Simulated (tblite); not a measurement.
# [C2H8NP2]− (SMILES CN(C)[P-]P) at GFN1-xTB

What is the vertical singlet–triplet gap of [C2H8NP2]− at GFN1-xTB? Input form: an ASE script.

Program for the calculation: tblite 0.8.0.

4 further runs of the same task are left out: 4 set aside as unsound or not needed.

**1. Starting point**

The species is [C2H8NP2]− (13 atoms), meant as a singlet with charge -1. SMILES: `CN(C)[P-]P`. The coordinates come from a GFN2-xTB relaxation. This is one conformer, not always the lowest.

Bond lengths: C1–N2 1.441 Å, N2–C3 1.441 Å, N2–P4 1.764 Å, P4–P5 2.115 Å, C1–H6 1.104 Å, C1–H7 1.089 Å, C1–H8 1.099 Å, C3–H9 1.089 Å, C3–H10 1.104 Å, C3–H11 1.099 Å, P5–H12 1.401 Å, P5–H13 1.399 Å. Some angles: C1–N2–C3 111.3°, C1–N2–P4 115.6°, C3–N2–P4 115.6°, N2–P4–P5 96.7°, N2–C1–H6 113.3°, N2–C1–H7 108.7°, N2–C1–H8 109.3°, N2–C3–H9 108.8°, N2–C3–H10 113.2°, N2–C3–H11 109.3°.

**2. Energy and forces at GFN1-xTB**

Contents of xtb_job.py:

```python
import json
import numpy as np
from ase import Atoms
from ase.units import Bohr
from tblite.ase import TBLite
from ase.units import kJ, mol as mol_
from ase.units import Debye

molecule = Atoms(["C", "N", "C", "P", "P", "H", "H", "H", "H", "H", "H", "H", "H"], positions=Bohr * np.array([
    [0.853589, 0.301355, 2.930058],
    [0.005461, -0.402644, 0.440571],
    [0.065347, -3.103422, 0.103595],
    [1.265228, 1.391179, -2.070516],
    [-2.154590, 3.164498, -3.134281],
    [2.782357, -0.366531, 3.364279],
    [0.822239, 2.352388, 3.083296],
    [-0.434807, -0.504897, 4.346294],
    [-0.509924, -3.543614, -1.821620],
    [1.950897, -3.933125, 0.437604],
    [-1.265380, -3.989514, 1.430088],
    [-1.373869, 5.685713, -3.344381],
    [-2.006530, 2.948634, -5.765006],
]))
start = molecule.get_positions()

molecule.calc = TBLite(method="GFN1-xTB", charge=-1, accuracy=0.1, spin_polarization=1.0)
print(f"E: {molecule.get_potential_energy() / (kJ / mol_):.6f} kJ/mol")
print(f"Dipole: {np.linalg.norm(molecule.get_dipole_moment()) / Debye:.4f} D")
print("Charges:", np.round(molecule.get_charges(), 4))
print("Forces (eV/angstrom):")
for a, F in zip(molecule, molecule.get_forces()):
    print(f"{a.symbol:<2} {F[0]:11.6f} {F[1]:11.6f} {F[2]:11.6f}")
json.dump(dict(energy=molecule.get_potential_energy(), forces=molecule.get_forces().tolist(), dipole=molecule.get_dipole_moment().tolist(), charges=molecule.get_charges().tolist(),
               symbols=molecule.get_chemical_symbols(), start=start.tolist(), final=molecule.positions.tolist()), open("results.json", "w"))
```

Started as:

```console
python xtb_job.py
```

Standard output:

```text
------------------------------------------------------------
  cycle        total energy    energy error   density error
------------------------------------------------------------
      1     -17.07790046082  -1.7224250E+01   3.1431467E-01
      2     -17.11863452455  -4.0734064E-02   1.8876430E-01
      3     -16.87193092495   2.4670360E-01   1.5146902E-01
      4     -17.14378814151  -2.7185722E-01   2.8124651E-02
      5     -17.14780674216  -4.0186007E-03   6.5910383E-03
      6     -17.14802793435  -2.2119219E-04   2.3893632E-03
      7     -17.14809670895  -6.8774594E-05   9.5953845E-04
      8     -17.14810117215  -4.4632070E-06   1.6101306E-04
      9     -17.14810150065  -3.2850004E-07   7.2938916E-05
     10     -17.14810156084  -6.0190878E-08   2.9093318E-06
     11     -17.14810156086  -1.6775914E-11   1.4852646E-06
------------------------------------------------------------

 total:                                   0.043 sec
E: -45022.334453 kJ/mol
Dipole: 5.6091 D
Charges: [ 0.0712 -0.3797  0.0712 -0.1982 -0.1109 -0.0403 -0.034  -0.038  -0.0346
 -0.0397 -0.0379 -0.1153 -0.1138]
Forces (eV/angstrom):
C     0.012268   -0.111660    0.524803
N    -0.717673   -0.202440    0.446973
C    -0.064201   -0.483009    0.212877
P     0.774233    0.686916   -1.049409
P    -0.239122   -0.521449    0.653990
H     0.037945    0.026272   -0.033428
H     0.028063    0.061747   -0.086656
H     0.035964    0.051115    0.210003
H     0.023000    0.070221   -0.087818
H     0.035109    0.010818   -0.038664
H    -0.026097   -0.217216   -0.012939
H     0.140641    0.706753   -0.023383
H    -0.040130   -0.078068   -0.716348
```

Run time: 0.48 s. Hardware: 1 thread of Intel Xeon at 2.50GHz (Skylake/Cascade Lake), shared host.

**3. The triplet**

Contents of input.xyz:

```xyz
13

C      0.451700     0.159470     1.550520
N      0.002890    -0.213070     0.233140
C      0.034580    -1.642260     0.054820
P      0.669530     0.736180    -1.095670
P     -1.140160     1.674580    -1.658590
H      1.472360    -0.193960     1.780300
H      0.435110     1.244830     1.631610
H     -0.230090    -0.267180     2.299960
H     -0.269840    -1.875200    -0.963960
H      1.032370    -2.081320     0.231570
H     -0.669610    -2.111160     0.756770
H     -0.727020     3.008750    -1.769770
H     -1.061810     1.560350    -3.050710
```

Contents of calc.py:

```python
import json
import numpy as np
from ase.io import read
from tblite.ase import TBLite
from ase.units import kcal, mol as mol_
from ase.units import Debye

system = read("input.xyz")
start = system.get_positions()

system.calc = TBLite(
    method="GFN1-xTB",
    charge=-1,
    multiplicity=3,
    accuracy=0.1,
    spin_polarization=1.0,
    verbosity=0,
)
print(f"Energy: {system.get_potential_energy() / (kcal / mol_):.6f} kcal/mol")
print(f"Dipole: {np.linalg.norm(system.get_dipole_moment()) / Debye:.4f} D")
print("Charges:", np.round(system.get_charges(), 4))
print("Forces (eV/angstrom):")
for a, F in zip(system, system.get_forces()):
    print(f"{a.symbol:<2} {F[0]:11.6f} {F[1]:11.6f} {F[2]:11.6f}")
json.dump(dict(energy=system.get_potential_energy(), forces=system.get_forces().tolist(), dipole=system.get_dipole_moment().tolist(), charges=system.get_charges().tolist(),
               symbols=system.get_chemical_symbols(), start=start.tolist(), final=system.positions.tolist()), open("results.json", "w"))
```

Started as:

```console
python calc.py
```

Standard output:

```text
Energy: -10692.064422 kcal/mol
Dipole: 3.8385 D
Charges: [ 0.0818 -0.3978  0.0818 -0.0561 -0.1221 -0.0794 -0.0529 -0.0569 -0.0546
 -0.0801 -0.0571 -0.1025 -0.1041]
Forces (eV/angstrom):
C    -0.050452   -0.102571    0.502468
N    -2.148689   -0.636084    1.413493
C    -0.102800   -0.452791    0.211765
P     3.911722    0.544841   -1.872718
P    -2.849840    0.245767    0.614108
H     0.085785    0.019042   -0.073545
H     0.046604    0.263809    0.024803
H     0.166007    0.152526    0.080151
H    -0.024316   -0.070673   -0.257504
H     0.083624    0.042174   -0.058321
H     0.097193   -0.139697   -0.161819
H     0.461037    0.417026    0.128647
H     0.324126   -0.283368   -0.551528
```

It took 1.8 s on 1 thread of Intel Xeon at 2.50GHz (Skylake/Cascade Lake), shared host.

**4. Results**

Level: GFN1-xTB.

```
                                        quantity         value
                           singlet: total energy  -17.14810 Eh
               singlet: largest force on an atom    1.474 eV/Å
                           triplet: total energy  -17.03889 Eh
               triplet: largest force on an atom    4.371 eV/Å
vertical energy of the triplet above the singlet      2.972 eV
```

**Reading.** At this shape the triplet lies 2.97 eV (287 kJ/mol) above the singlet. The largest force (singlet) is 1.47 eV/Å: the shape isn't a stationary point for this species at this level. Mulliken charges (singlet) run from -0.38 on N2 to +0.07 on C1.
